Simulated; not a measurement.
**Molecular dynamics of C2H4FNO**

input.yaml

```yaml
crystal:
  periodic: [false, false, false]
  atoms:
    - { symbol: O, position_ang: [-1.663436, 0.151232, 1.186817] }
    - { symbol: C, position_ang: [-0.506069, 0.624005, 1.158682] }
    - { symbol: "N", position_ang: [0.553608, 0.139707, 0.300952] }
    - { symbol: C, position_ang: [0.196258, -0.674059, -0.903416] }
    - { symbol: F, position_ang: [-0.110608, 0.123168, -2.023386] }
    - { symbol: H, position_ang: [-0.107937, 1.429316, 1.836473] }
    - { symbol: H, position_ang: [1.356562, 0.799174, 0.16589] }
    - { symbol: H, position_ang: [-0.688026, -1.289283, -0.597387] }
    - { symbol: H, position_ang: [1.058248, -1.349561, -1.141725] }
magnetization:
  spin_polarized: true
basis:
  gaussian: { orbitals: STO-3G }
hamiltonian:
  xc: b3lyp
md:
  timestep: 0.25
  n_steps: 289
  ensemble: nvt_langevin
  temperature: 1500.0
  initial_velocities: maxwell_boltzmann
  seed: 665807
  friction: 0.001
```

Command:

```bash
$ dft run input.yaml --threads 1 --pin off --max-ram 2048MiB --backend cpu --events-out ev --progress --plain --runs-dir out
```

It starts from a relaxed structure.

Output, in part (one step line in 3, the closing report, with atoms numbered from 0):

```
md step     0: t =     0.00 fs  T =  1333.3 K  F+E_penalty+E_count = -8278.32868658 eV  E_kin = 1.551120 eV  (26 SCF iters)
md step     3: t =     0.75 fs  T =  1226.0 K  F+E_penalty+E_count = -8278.24202037 eV  E_kin = 1.426231 eV  (31 SCF iters)
md step     6: t =     1.50 fs  T =  1051.6 K  F+E_penalty+E_count = -8278.03676429 eV  E_kin = 1.223387 eV  (31 SCF iters)
md step     9: t =     2.25 fs  T =   910.4 K  F+E_penalty+E_count = -8277.84260612 eV  E_kin = 1.059120 eV  (30 SCF iters)
md step    12: t =     3.00 fs  T =   814.6 K  F+E_penalty+E_count = -8277.75114303 eV  E_kin = 0.947679 eV  (31 SCF iters)
md step    15: t =     3.75 fs  T =   835.7 K  F+E_penalty+E_count = -8277.72501172 eV  E_kin = 0.972216 eV  (31 SCF iters)
md step    18: t =     4.50 fs  T =   788.3 K  F+E_penalty+E_count = -8277.68508674 eV  E_kin = 0.917012 eV  (31 SCF iters)
md step    21: t =     5.25 fs  T =   715.7 K  F+E_penalty+E_count = -8277.60521136 eV  E_kin = 0.832601 eV  (31 SCF iters)
md step    24: t =     6.00 fs  T =   616.6 K  F+E_penalty+E_count = -8277.50938084 eV  E_kin = 0.717309 eV  (31 SCF iters)
md step    27: t =     6.75 fs  T =   565.4 K  F+E_penalty+E_count = -8277.44445702 eV  E_kin = 0.657741 eV  (26 SCF iters)
md step    30: t =     7.50 fs  T =   593.5 K  F+E_penalty+E_count = -8277.45663144 eV  E_kin = 0.690415 eV  (26 SCF iters)
md step    33: t =     8.25 fs  T =   696.9 K  F+E_penalty+E_count = -8277.57163060 eV  E_kin = 0.810756 eV  (31 SCF iters)
md step    36: t =     9.00 fs  T =   881.1 K  F+E_penalty+E_count = -8277.76222646 eV  E_kin = 1.025010 eV  (31 SCF iters)
md step    39: t =     9.75 fs  T =  1033.0 K  F+E_penalty+E_count = -8277.94495982 eV  E_kin = 1.201703 eV  (32 SCF iters)
md step    42: t =    10.50 fs  T =  1093.0 K  F+E_penalty+E_count = -8278.02425026 eV  E_kin = 1.271516 eV  (30 SCF iters)
md step    45: t =    11.25 fs  T =  1049.7 K  F+E_penalty+E_count = -8277.97080744 eV  E_kin = 1.221182 eV  (31 SCF iters)
md step    48: t =    12.00 fs  T =   976.2 K  F+E_penalty+E_count = -8277.85265148 eV  E_kin = 1.135609 eV  (31 SCF iters)
md step    51: t =    12.75 fs  T =   919.8 K  F+E_penalty+E_count = -8277.76466338 eV  E_kin = 1.070022 eV  (31 SCF iters)
md step    54: t =    13.50 fs  T =   872.2 K  F+E_penalty+E_count = -8277.73736461 eV  E_kin = 1.014703 eV  (31 SCF iters)
md step    57: t =    14.25 fs  T =   893.5 K  F+E_penalty+E_count = -8277.71355593 eV  E_kin = 1.039460 eV  (30 SCF iters)
md step    60: t =    15.00 fs  T =   821.2 K  F+E_penalty+E_count = -8277.63779963 eV  E_kin = 0.955353 eV  (31 SCF iters)
md step    63: t =    15.75 fs  T =   737.4 K  F+E_penalty+E_count = -8277.52267357 eV  E_kin = 0.857807 eV  (31 SCF iters)
md step    66: t =    16.50 fs  T =   626.4 K  F+E_penalty+E_count = -8277.40396512 eV  E_kin = 0.728742 eV  (31 SCF iters)
md step    69: t =    17.25 fs  T =   550.9 K  F+E_penalty+E_count = -8277.31195934 eV  E_kin = 0.640920 eV  (25 SCF iters)
md step    72: t =    18.00 fs  T =   518.8 K  F+E_penalty+E_count = -8277.27542367 eV  E_kin = 0.603513 eV  (26 SCF iters)
md step    75: t =    18.75 fs  T =   570.0 K  F+E_penalty+E_count = -8277.32812031 eV  E_kin = 0.663111 eV  (25 SCF iters)
md step    78: t =    19.50 fs  T =   676.8 K  F+E_penalty+E_count = -8277.47319326 eV  E_kin = 0.787334 eV  (31 SCF iters)
md step    81: t =    20.25 fs  T =   835.2 K  F+E_penalty+E_count = -8277.65126411 eV  E_kin = 0.971641 eV  (31 SCF iters)
md step    84: t =    21.00 fs  T =   944.4 K  F+E_penalty+E_count = -8277.76125779 eV  E_kin = 1.098679 eV  (31 SCF iters)
md step    87: t =    21.75 fs  T =   940.0 K  F+E_penalty+E_count = -8277.73952703 eV  E_kin = 1.093489 eV  (31 SCF iters)
md step    90: t =    22.50 fs  T =   884.3 K  F+E_penalty+E_count = -8277.65321584 eV  E_kin = 1.028757 eV  (31 SCF iters)
md step    93: t =    23.25 fs  T =   867.8 K  F+E_penalty+E_count = -8277.63238204 eV  E_kin = 1.009599 eV  (31 SCF iters)
md step    96: t =    24.00 fs  T =   911.2 K  F+E_penalty+E_count = -8277.68950676 eV  E_kin = 1.060045 eV  (30 SCF iters)
md step    99: t =    24.75 fs  T =   934.8 K  F+E_penalty+E_count = -8277.72214976 eV  E_kin = 1.087497 eV  (31 SCF iters)
md step   102: t =    25.50 fs  T =   901.2 K  F+E_penalty+E_count = -8277.66746978 eV  E_kin = 1.048412 eV  (31 SCF iters)
md step   105: t =    26.25 fs  T =   816.1 K  F+E_penalty+E_count = -8277.55299015 eV  E_kin = 0.949378 eV  (31 SCF iters)
md step   108: t =    27.00 fs  T =   728.6 K  F+E_penalty+E_count = -8277.43094042 eV  E_kin = 0.847566 eV  (31 SCF iters)
md step   111: t =    27.75 fs  T =   651.4 K  F+E_penalty+E_count = -8277.34046494 eV  E_kin = 0.757817 eV  (31 SCF iters)
md step   114: t =    28.50 fs  T =   597.0 K  F+E_penalty+E_count = -8277.31231416 eV  E_kin = 0.694478 eV  (28 SCF iters)
md step   117: t =    29.25 fs  T =   656.1 K  F+E_penalty+E_count = -8277.36359071 eV  E_kin = 0.763236 eV  (26 SCF iters)
md step   120: t =    30.00 fs  T =   795.1 K  F+E_penalty+E_count = -8277.50101073 eV  E_kin = 0.924954 eV  (31 SCF iters)
md step   123: t =    30.75 fs  T =   955.4 K  F+E_penalty+E_count = -8277.67133736 eV  E_kin = 1.111456 eV  (30 SCF iters)
md step   126: t =    31.50 fs  T =  1037.0 K  F+E_penalty+E_count = -8277.75691238 eV  E_kin = 1.206406 eV  (31 SCF iters)
md step   129: t =    32.25 fs  T =   970.7 K  F+E_penalty+E_count = -8277.68268122 eV  E_kin = 1.129227 eV  (31 SCF iters)
md step   132: t =    33.00 fs  T =   844.9 K  F+E_penalty+E_count = -8277.53497306 eV  E_kin = 0.982960 eV  (31 SCF iters)
md step   135: t =    33.75 fs  T =   781.9 K  F+E_penalty+E_count = -8277.46937107 eV  E_kin = 0.909589 eV  (31 SCF iters)
md step   138: t =    34.50 fs  T =   804.8 K  F+E_penalty+E_count = -8277.49304100 eV  E_kin = 0.936267 eV  (31 SCF iters)
md step   141: t =    35.25 fs  T =   807.2 K  F+E_penalty+E_count = -8277.50567230 eV  E_kin = 0.939068 eV  (31 SCF iters)
md step   144: t =    36.00 fs  T =   763.4 K  F+E_penalty+E_count = -8277.44998104 eV  E_kin = 0.888146 eV  (31 SCF iters)
md step   147: t =    36.75 fs  T =   666.0 K  F+E_penalty+E_count = -8277.34580877 eV  E_kin = 0.774790 eV  (27 SCF iters)
md step   150: t =    37.50 fs  T =   551.9 K  F+E_penalty+E_count = -8277.24231774 eV  E_kin = 0.642070 eV  (27 SCF iters)
md step   153: t =    38.25 fs  T =   497.5 K  F+E_penalty+E_count = -8277.16860277 eV  E_kin = 0.578792 eV  (26 SCF iters)
md step   156: t =    39.00 fs  T =   499.8 K  F+E_penalty+E_count = -8277.14770484 eV  E_kin = 0.581442 eV  (27 SCF iters)
md step   159: t =    39.75 fs  T =   540.8 K  F+E_penalty+E_count = -8277.20007784 eV  E_kin = 0.629152 eV  (27 SCF iters)
md step   162: t =    40.50 fs  T =   688.5 K  F+E_penalty+E_count = -8277.33443707 eV  E_kin = 0.801011 eV  (26 SCF iters)
md step   165: t =    41.25 fs  T =   825.5 K  F+E_penalty+E_count = -8277.50209997 eV  E_kin = 0.960308 eV  (31 SCF iters)
md step   168: t =    42.00 fs  T =   918.7 K  F+E_penalty+E_count = -8277.59161380 eV  E_kin = 1.068721 eV  (31 SCF iters)
md step   171: t =    42.75 fs  T =   895.3 K  F+E_penalty+E_count = -8277.51955096 eV  E_kin = 1.041577 eV  (32 SCF iters)
md step   174: t =    43.50 fs  T =   765.6 K  F+E_penalty+E_count = -8277.35660468 eV  E_kin = 0.890624 eV  (30 SCF iters)
md step   177: t =    44.25 fs  T =   719.2 K  F+E_penalty+E_count = -8277.27528535 eV  E_kin = 0.836711 eV  (26 SCF iters)
md step   180: t =    45.00 fs  T =   745.7 K  F+E_penalty+E_count = -8277.32283744 eV  E_kin = 0.867485 eV  (32 SCF iters)
md step   183: t =    45.75 fs  T =   773.9 K  F+E_penalty+E_count = -8277.37997011 eV  E_kin = 0.900316 eV  (32 SCF iters)
md step   186: t =    46.50 fs  T =   765.7 K  F+E_penalty+E_count = -8277.35227385 eV  E_kin = 0.890821 eV  (32 SCF iters)
md step   189: t =    47.25 fs  T =   703.4 K  F+E_penalty+E_count = -8277.26128075 eV  E_kin = 0.818322 eV  (32 SCF iters)
md step   192: t =    48.00 fs  T =   632.1 K  F+E_penalty+E_count = -8277.16231236 eV  E_kin = 0.735366 eV  (28 SCF iters)
md step   195: t =    48.75 fs  T =   570.7 K  F+E_penalty+E_count = -8277.10123868 eV  E_kin = 0.663955 eV  (26 SCF iters)
md step   198: t =    49.50 fs  T =   574.4 K  F+E_penalty+E_count = -8277.09866207 eV  E_kin = 0.668236 eV  (26 SCF iters)
md step   201: t =    50.25 fs  T =   654.6 K  F+E_penalty+E_count = -8277.16715071 eV  E_kin = 0.761514 eV  (26 SCF iters)
md step   204: t =    51.00 fs  T =   761.6 K  F+E_penalty+E_count = -8277.32028263 eV  E_kin = 0.885996 eV  (26 SCF iters)
md step   207: t =    51.75 fs  T =   958.7 K  F+E_penalty+E_count = -8277.53054078 eV  E_kin = 1.115293 eV  (31 SCF iters)
md step   210: t =    52.50 fs  T =  1112.5 K  F+E_penalty+E_count = -8277.68722032 eV  E_kin = 1.294254 eV  (31 SCF iters)
md step   213: t =    53.25 fs  T =  1083.8 K  F+E_penalty+E_count = -8277.70202507 eV  E_kin = 1.260877 eV  (29 SCF iters)
md step   216: t =    54.00 fs  T =  1009.8 K  F+E_penalty+E_count = -8277.61742479 eV  E_kin = 1.174713 eV  (31 SCF iters)
md step   219: t =    54.75 fs  T =   976.2 K  F+E_penalty+E_count = -8277.57927649 eV  E_kin = 1.135669 eV  (31 SCF iters)
md step   222: t =    55.50 fs  T =  1011.4 K  F+E_penalty+E_count = -8277.62953694 eV  E_kin = 1.176605 eV  (31 SCF iters)
md step   225: t =    56.25 fs  T =  1032.2 K  F+E_penalty+E_count = -8277.67884786 eV  E_kin = 1.200842 eV  (31 SCF iters)
md step   228: t =    57.00 fs  T =  1003.1 K  F+E_penalty+E_count = -8277.64888511 eV  E_kin = 1.166969 eV  (31 SCF iters)
md step   231: t =    57.75 fs  T =   890.5 K  F+E_penalty+E_count = -8277.54251731 eV  E_kin = 1.035934 eV  (30 SCF iters)
md step   234: t =    58.50 fs  T =   749.9 K  F+E_penalty+E_count = -8277.41036862 eV  E_kin = 0.872408 eV  (30 SCF iters)
md step   237: t =    59.25 fs  T =   647.3 K  F+E_penalty+E_count = -8277.28669507 eV  E_kin = 0.753086 eV  (31 SCF iters)
md step   240: t =    60.00 fs  T =   564.1 K  F+E_penalty+E_count = -8277.20642094 eV  E_kin = 0.656241 eV  (26 SCF iters)
md step   243: t =    60.75 fs  T =   542.3 K  F+E_penalty+E_count = -8277.19347436 eV  E_kin = 0.630922 eV  (25 SCF iters)
md step   246: t =    61.50 fs  T =   604.8 K  F+E_penalty+E_count = -8277.25865567 eV  E_kin = 0.703548 eV  (25 SCF iters)
md step   249: t =    62.25 fs  T =   720.5 K  F+E_penalty+E_count = -8277.37777871 eV  E_kin = 0.838239 eV  (26 SCF iters)
md step   252: t =    63.00 fs  T =   798.7 K  F+E_penalty+E_count = -8277.47307884 eV  E_kin = 0.929191 eV  (27 SCF iters)
md step   255: t =    63.75 fs  T =   760.9 K  F+E_penalty+E_count = -8277.46548840 eV  E_kin = 0.885168 eV  (30 SCF iters)
md step   258: t =    64.50 fs  T =   714.7 K  F+E_penalty+E_count = -8277.39246582 eV  E_kin = 0.831410 eV  (25 SCF iters)
md step   261: t =    65.25 fs  T =   694.4 K  F+E_penalty+E_count = -8277.38570587 eV  E_kin = 0.807838 eV  (25 SCF iters)
md step   264: t =    66.00 fs  T =   796.6 K  F+E_penalty+E_count = -8277.48309707 eV  E_kin = 0.926756 eV  (24 SCF iters)
md step   267: t =    66.75 fs  T =   870.8 K  F+E_penalty+E_count = -8277.59202624 eV  E_kin = 1.012991 eV  (30 SCF iters)
md step   270: t =    67.50 fs  T =   871.2 K  F+E_penalty+E_count = -8277.63494407 eV  E_kin = 1.013456 eV  (31 SCF iters)
md step   273: t =    68.25 fs  T =   898.4 K  F+E_penalty+E_count = -8277.61467971 eV  E_kin = 1.045122 eV  (31 SCF iters)
md step   276: t =    69.00 fs  T =   874.7 K  F+E_penalty+E_count = -8277.56619243 eV  E_kin = 1.017539 eV  (31 SCF iters)
md step   279: t =    69.75 fs  T =   836.3 K  F+E_penalty+E_count = -8277.53599029 eV  E_kin = 0.972902 eV  (31 SCF iters)
md step   282: t =    70.50 fs  T =   877.5 K  F+E_penalty+E_count = -8277.53938760 eV  E_kin = 1.020808 eV  (31 SCF iters)
md step   285: t =    71.25 fs  T =   923.3 K  F+E_penalty+E_count = -8277.57785636 eV  E_kin = 1.074061 eV  (32 SCF iters)
md step   288: t =    72.00 fs  T =  1017.5 K  F+E_penalty+E_count = -8277.64473299 eV  E_kin = 1.183752 eV  (31 SCF iters)
md step   289: t =    72.25 fs  T =  1046.0 K  F+E_penalty+E_count = -8277.66996482 eV  E_kin = 1.216819 eV  (29 SCF iters)
Total energy: -8277.67012144 eV, -304.1987661567 hartree
Atom 0 at    -1.837453     0.319274     1.070357 Å, force     1.619055    -0.631875     0.113075 eV/Å
Atom 1 at    -0.568440     0.223469     1.219726 Å, force    -3.792799     0.553446    -1.904579 eV/Å
Atom 2 at     0.312255     0.129092     0.103611 Å, force     1.954328    -0.518535    -0.415096 eV/Å
Atom 3 at    -0.023209    -0.636831    -1.128860 Å, force    -1.547256     0.384306    -0.135560 eV/Å
Atom 4 at     0.397175     0.183203    -2.266654 Å, force    -1.214670    -1.734205     1.502830 eV/Å
Atom 5 at    -0.111660     0.367692     2.172326 Å, force     1.595457     0.223532     1.830212 eV/Å
Atom 6 at     1.347912     0.047182     0.245087 Å, force    -0.108020     0.308180     0.894929 eV/Å
Atom 7 at    -1.180190    -0.833618    -0.925484 Å, force     1.856341     0.467833    -1.510561 eV/Å
Atom 8 at     0.519301    -1.651505    -1.116258 Å, force    -0.362436     0.947319    -0.375250 eV/Å
Dipole moment:     0.469520    -0.293355     0.090136 e Å
```

The run went to its last step. The mean temperature of the second half is 48 % below the set value. A run of 0.072 ps of so small a system gives no equilibrium averages. Limits of this set-up: minimal basis.

The same pairs are bonded in the first frame and the last. Pairs count as bonded within 1.25 times the sum of covalent radii (0.12 Å more for H–H).

Last frame:

```xyz
9
Properties=species:S:1:pos:R:3
O -1.837 0.319 1.070
C -0.568 0.224 1.220
N 0.312 0.129 0.104
C -0.023 -0.637 -1.129
F 0.397 0.183 -2.267
H -0.112 0.368 2.172
H 1.348 0.047 0.245
H -1.180 -0.834 -0.925
H 0.519 -1.651 -1.116
```

Time of the run: 9.4 min on 1 thread of AMD EPYC 7R43 64-Core Processor (Zen 3), on a shared host, peak memory 0.13 GiB.
